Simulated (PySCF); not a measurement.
Isomers of C4H6O.

All values: CAM-B3LYP/def2-SVPD (PySCF) at PBE0-D3(BJ)/def2-SVP geometries, gas phase, one conformer each. Core orbitals are frozen in the response; Δα² is half the sum of the squared differences of the principal polarisabilities.

**Question.** Rank by HOMO–LUMO gap, lowest first.
A. `[CH2:1]=[CH:2][C@@H:3]1[CH2:4][O:5]1` with C1–C2–C3–C4 -145° (butadiene monoxide)
B. `[CH2:1]=[C:2]([CH3:3])[CH:4]=[O:5]` with C1–C2–C4–O5 179°
C. `[O:1]=[C:2]1[CH2:3][CH2:4][CH2:5]1` with O1–C2–C3–C4 166°, C2–C3–C4–C5 10°, C3–C4–C5–C2 -10°, O1–C2–C5–C4 -166° (cyclobutanone)
D. `[CH2:1]=[C:2]=[CH:3][O:4][CH3:5]` with C2–C3–O4–C5 -161°
E. `[OH:1][CH2:2][CH:3]1[CH:4]=[CH:5]1` with H–O1–C2–C3 -55°, O1–C2–C3–C4 89°

**Answer.** B (8.45 eV), D (8.74 eV), C (9.13 eV), E (9.42 eV), A (9.72 eV).

**Question.** Rank by mean static polarisability, lowest first.
A. `[OH:1][CH2:2][CH:3]1[CH:4]=[CH:5]1` with H–O1–C2–C3 -55°, O1–C2–C3–C4 89°
B. `[CH2:1]=[CH:2][C@@H:3]1[CH2:4][O:5]1` with C1–C2–C3–C4 -145°
C. `[CH2:1]=[CH:2][O:3][CH:4]=[CH2:5]` with C1–C2–O3–C4 -177°, C2–O3–C4–C5 179°

**Answer.** A (7.44 Å³), B (7.83 Å³), C (8.82 Å³).

**Question.** Rank by HOMO energy, highest first.
A. `[CH2:1]=[C:2]([CH3:3])[CH:4]=[O:5]` with C1–C2–C4–O5 179°
B. `[CH2:1]=[CH:2][C@@H:3]1[CH2:4][O:5]1` with C1–C2–C3–C4 -145°
C. `[OH:1][CH2:2][CH:3]1[CH:4]=[CH:5]1` with H–O1–C2–C3 -55°, O1–C2–C3–C4 89°
D. `[CH2:1]=[C:2]=[CH:3][O:4][CH3:5]` with C2–C3–O4–C5 -161°

**Answer.** D (-7.82 eV), C (-8.67 eV), B (-8.83 eV), A (-9.10 eV).

All values together:

```
       SMILES  μ (D)  HOMO (eV)  LUMO (eV)  α (Å³)  Δα (Å³)  ΔSCF removal energy (eV)
      C=C=COC   1.45      -7.82       0.93    8.88     7.65                      8.64
    C=C(C)C=O   3.07      -9.10      -0.65    8.02     4.46                      9.98
C=C[C@@H]1CO1   1.92      -8.83       0.89    7.83     4.29                      9.76
     O=C1CCC1   3.21      -8.69       0.44    7.23     2.00                      9.65
     OCC1C=C1   2.33      -8.67       0.75    7.44     1.85                      9.63
      C=COC=C   1.24      -7.77       1.30    8.82     6.96                      8.60
```

Conformers: `[CH2:1]=[C:2]=[CH:3][O:4][CH3:5]` with C2–C3–O4–C5 -161°; `[CH2:1]=[C:2]([CH3:3])[CH:4]=[O:5]` with C1–C2–C4–O5 179°; `[CH2:1]=[CH:2][C@@H:3]1[CH2:4][O:5]1` with C1–C2–C3–C4 -145°; `[O:1]=[C:2]1[CH2:3][CH2:4][CH2:5]1` with O1–C2–C3–C4 166°, C2–C3–C4–C5 10°, C3–C4–C5–C2 -10°, O1–C2–C5–C4 -166°; `[OH:1][CH2:2][CH:3]1[CH:4]=[CH:5]1` with H–O1–C2–C3 -55°, O1–C2–C3–C4 89°; `[CH2:1]=[CH:2][O:3][CH:4]=[CH2:5]` with C1–C2–O3–C4 -177°, C2–O3–C4–C5 179°.

**Question.** By how much does the ΔSCF value exceed −ε(HOMO) over the species that have both?

**Answer.** By 0.82 to 0.96 eV, 0.89 eV on average, over 6 species.

Cost: 6 timed runs behind this (TDDFT CAM-B3LYP/def2-SVPD; inputs of 11 atoms) needed 24 to 87 s of wall time each (median 38 s), on one thread of various Arm Neoverse and Intel Xeon processors (where recorded). Some hosts were shared with other jobs, which can slow a run.
